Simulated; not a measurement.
**MgHF (singlet): wave-function methods side by side at scale of all distances = 2.020, 6-31G**

Aim: climb from Hartree-Fock through coupled cluster and multireference methods for MgHF (singlet) at one geometry and basis, and see what each rung misses.

Program: an electronic-structure code, Gaussian basis. Level of theory: 6-31G, core rule «outside noble gas», up to 6 orbitals frozen. These are calculated values, not measurements.

Plan: UHF; CCSD(T) on RHF; CCSD(T) on UHF; BCCD(T) on RHF; CISD; CCSDT(Q) on RHF; CCSDT(Q) on UHF; CISDTQ; CASSCF and MRCISD+Q, 2 electrons in 2 orbitals; CASSCF and NEVPT2, 2 electrons in 2 orbitals; CASSCF and MRCISD+Q, 10 electrons in 9 orbitals; CASSCF and NEVPT2, 10 electrons in 9 orbitals; Full CI.

31 further runs of the same task are left out: 13 for a known fault of the program, 13 that didn't finish, 5 set aside as unsound or not needed.

### 1 What is computed

The geometry derives from a PBE0/def2-TZVP stationary point (not a proven minimum). All distances are scaled together.

3 atoms, charge 0, spin multiplicity 1.

Atoms are counted from 1 here; the program's logs count them from 0.

No contacts short enough for the rule that draws bonds.

### 2 UHF

in.yaml reads:

```yaml
crystal:
  periodic: [false, false, false]
  atoms:
    - {symbol: F, position_ang: [0.000000, 0.000000, 3.500862]}
    - {symbol: Mg, position_ang: [0.000000, 0.000000, -0.045854]}
    - {symbol: H, position_ang: [0.000000, 0.000000, -3.455008]}
basis:
  gaussian: {orbitals: 6-31G}
magnetization: {spin_polarized: true, initial_magnetization: 0}
hamiltonian: {xc: hf}
output: {orbitals: {seedname: orbitals}}
```

Launch:

```console
dft run in.yaml --threads 1 --pin off --events-out ev --progress --plain --max-ram 2393MiB
```

Further steps of the session: CCSD(T) on RHF; CCSD(T) on UHF; BCCD(T) on RHF; CISD; CCSDT(Q) on RHF; CCSDT(Q) on UHF; CISDTQ; CASSCF and MRCISD+Q, 2 electrons in 2 orbitals; CASSCF and NEVPT2, 2 electrons in 2 orbitals; CASSCF and MRCISD+Q, 10 electrons in 9 orbitals; CASSCF and NEVPT2, 10 electrons in 9 orbitals; Full CI.

Q: Predict the results of all the runs planned. Wanted: FCI below the RHF energy; RMP2 from FCI; UMP2 from FCI; RCCSD from FCI; RCCSD(T) from FCI; UCCSD(T) from FCI; RCCSDT(Q) from FCI; UCCSDT(Q) from FCI; NEVPT2 pair from FCI.

The runs gave:

```
                         quantity                                       value
         FCI below the RHF energy                                  -7.4158 eV
                    RMP2 from FCI                             +46.45 kcal/mol
                    UMP2 from FCI                             +14.75 kcal/mol
                   RCCSD from FCI                             +15.58 kcal/mol
                RCCSD(T) from FCI                             -32.38 kcal/mol
                UCCSD(T) from FCI                              +0.64 kcal/mol
               RCCSDT(Q) from FCI                              +7.45 kcal/mol
               UCCSDT(Q) from FCI                              +0.25 kcal/mol
             NEVPT2 pair from FCI                             +14.94 kcal/mol
           MRCISD+Q pair from FCI                              +0.28 kcal/mol
          NEVPT2 valence from FCI                             +13.43 kcal/mol
levels within 1 kcal/mol (43 meV)  UCCSD(T), UCCSDT, UCCSDT(Q), MRCISD+Q pair
                    T1 diagnostic                                       0.155
   effectively unpaired electrons                                        2.05
```

RCCSD(T) lands -32.38 kcal/mol from the yardstick (18.9 % of the correlation energy). CCSD(T) misses by -32.38 kcal/mol on the restricted determinant and by +0.64 kcal/mol on the unrestricted one; the two need not hold the same state or core. RCCSD(T), BCCD(T), RCCSDT fall below full CI, which methods that aren't variational can do. With 2.0 effectively unpaired electrons against 0 the state is strongly multireference. Of the multireference levels listed MRCISD+Q pair comes nearest in total energy (+0.28 kcal/mol), which doesn't show that its space is the better one. These misses are within one basis, not against nature.

Run times: 13 timed runs behind this (inputs of 3 atoms) took 0.39 s to 3.5 min of wall time each (median 2.6 s), on one thread of Arm Neoverse V2. Of these: BCCD(T)/6-31G, 1.1 s; CCSD(T)/6-31G (2 runs), 0.93 to 3 s each; CCSDT(Q)/6-31G (2 runs), 2.6 to 7 s each. This isn't a like-for-like benchmark. The hosts were shared with other jobs. The program was a development build.
